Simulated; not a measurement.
**S2F (doublet): inputs that go wrong**

3 inputs are run for S2F (doublet) as typed; the log has to tell whether the result can be used and what must change.

Method: the settings change from run to run; program: unnamed code, Gaussian basis.

32 further runs of the same task are left out: 16 that didn't finish, 16 set aside as unsound or not needed.

## Step 1: The geometry

The geometry is a PBE0/def2-TZVP stationary point (not a proven minimum) of the parent state, kept for this charge and spin.

3 atoms, charge 0, spin multiplicity 2.

Atoms are counted from 1 here; the program's logs count them from 0.

Bond lengths: F1–S2 1.740 Å, S2–S3 1.950 Å. Angles: F1–S2–S3 180.0°.

## Step 2: Attempt 1

in.yaml reads:

```yaml
crystal:
  periodic: [false, false, false]
  atoms:
    - {symbol: F, position_ang: [0.000000, 0.000000, 1.810100]}
    - {symbol: S, position_ang: [0.000000, 0.000000, 0.070000]}
    - {symbol: S, position_ang: [0.000000, 0.000000, -1.880100]}
basis:
  gaussian: {orbitals: "6-31G*"}
magnetization: {spin_polarized: false, initial_magnetization: 1}
correlation: {method: sc_nevpt2, electrons: valence, active_space: {window: {electrons: 3, orbitals: 3}, states: [{multiplicity: 2, weights: [-1, 1]}]}}
```

The run is started by

```console
$ dft run in.yaml --threads 1 --pin off --events-out ev --progress --plain --max-ram 2393MiB
```

What it wrote:

```text
Error: set 0 asks for 2 states and needs as many positive weights; it has [-1.0, 1.0]
```

Wall time 0.03 s (1 thread of Arm Neoverse V1, shared host).

Diagnosis: The run was refused. The list of states asked for (weights, spin or count) can't be met. Cure: mend what the message names.

## Step 3: Attempt 2

in.yaml reads:

```yaml
crystal:
  periodic: [false, false, false]
  atoms:
    - {symbol: F, position_ang: [0.000000, 0.000000, 1.810100]}
    - {symbol: S, position_ang: [0.000000, 0.000000, 0.070000]}
    - {symbol: S, position_ang: [0.000000, 0.000000, -1.880100]}
basis:
  gaussian: {orbitals: cc-pVDZ}
magnetization: {spin_polarized: true, initial_magnetization: 2}
correlation: {method: ccsd_t, electrons: outside_noble_gas}
accuracy: high
output: {forces: true}
```

Same command.

What it wrote:

```text
Error: a molecule whose nuclei and cores have a total charge of 41 cannot have a net charge of 0 together with 2 unpaired electrons
```

Wall time 0.03 s (1 thread of Arm Neoverse V1, shared host).

**Diagnosis.** The run was refused. The number of unpaired electrons doesn't fit the electron count. To mend it, make charge and initial_magnetization agree.

## Step 4: Attempt 3

in.yaml reads:

```yaml
crystal:
  periodic: [false, false, false]
  atoms:
    - {symbol: F, position_ang: [0.000000, 0.000000, 1.810100]}
    - {symbol: S, position_ang: [0.000000, 0.000000, 0.070000]}
    - {symbol: S, position_ang: [0.000000, 0.000000, -1.880100]}
basis:
  gaussian: {orbitals: cc-pVDZ}
magnetization: {spin_polarized: false, initial_magnetization: 1}
correlation: {method: qcisd_t, electrons: outside_noble_gas}
scf: {lower_state_search: off}
```

Launched as before.

What it wrote:

```text
Error: YAML parse error: error: line 10 column 23: unknown variant `qcisd_t`, expected one of mp2, rpa, ccsd, ccsd_t, bccd, bccd_t, ccsdt, ccsdt_q, ccsdt_q_b, ccsdtq, fci, sc_nevpt2, fic_nevpt4_sd, fic_mrcisd_q, fic_mrcisd_q_relaxed
  --> <input>:10:23
   |
 8 |   gaussian: {orbitals: cc-pVDZ}
 9 | magnetization: {spin_polarized: false, initial_magnetization: 1}
10 | correlation: {method: qcisd_t, electrons: outside_noble_gas}
   |                       ^ unknown variant `qcisd_t`, expected one of mp2, rpa, ccsd, ccsd_t, bccd, bccd_t, ccsdt, ccsdt_q, ccsdt_q_b, ccsdtq, fci, sc_nevpt2, fic_nevpt4_sd, fic_mrcisd_q, fic_mrcisd_q_relaxed
11 | scf: {lower_state_search: off}
   |
```

Wall time 0.03 s (1 thread of Arm Neoverse V1, shared host).

What is wrong: The run was refused. The method's name isn't one that the program knows. Cure: name one from the list in the message.

## Step 5: How the runs ended

```
attempt                   level    ended                                                               cause    time
      1      NEVPT2(3,3)/6-31G*  refused  the list of states asked for (weights, spin or count) can't be met  0.03 s
      2  CCSD(T) on UHF/cc-pVDZ  refused     the number of unpaired electrons doesn't fit the electron count  0.03 s
      3       'qcisd_t'/cc-pVDZ  refused                  the method's name isn't one that the program knows  0.03 s
```

3 refused.
